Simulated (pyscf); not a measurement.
Elementary routes open to H₃Si–AsH₂ + AsH₃ in the gas phase (singlet surface):
A. H₃Si–AsH–AsH₂ + H₂ (As–H, As–H broken; As–As, H–H formed)
B. H₂As–SiH₂–AsH₂ + H₂ (H–Si, As–H broken; As–Si, H–H formed)

Single points on ωB97X-D3(BJ)/def2-SVP structures (PySCF, gas phase).

Q: Rank the routes by free-energy barrier at 298 K, lowest first, for ωB97M-D3(BJ)/def2-TZVP energies (ideal gas, 1 atm, RRHO with modes under 100 cm⁻¹ raised to 100, one conformer, R ln 2 for chiral ones without a mode under 150 cm⁻¹).

A: A (299.8 kJ/mol), B (350.3 kJ/mol)

Route A is the fastest of these, ahead of the next by 50.5 kJ/mol. The most stable products are those of B (ΔG = -4.4 kJ/mol), whose barrier is 50.5 kJ/mol higher: the kinetic and the thermodynamic product differ. At 1200 K A is still the fastest. Only these routes are compared; each barrier is that of the saddle found, and lower ones may exist. Elements up to Kr have no core potential and no relativistic terms here.
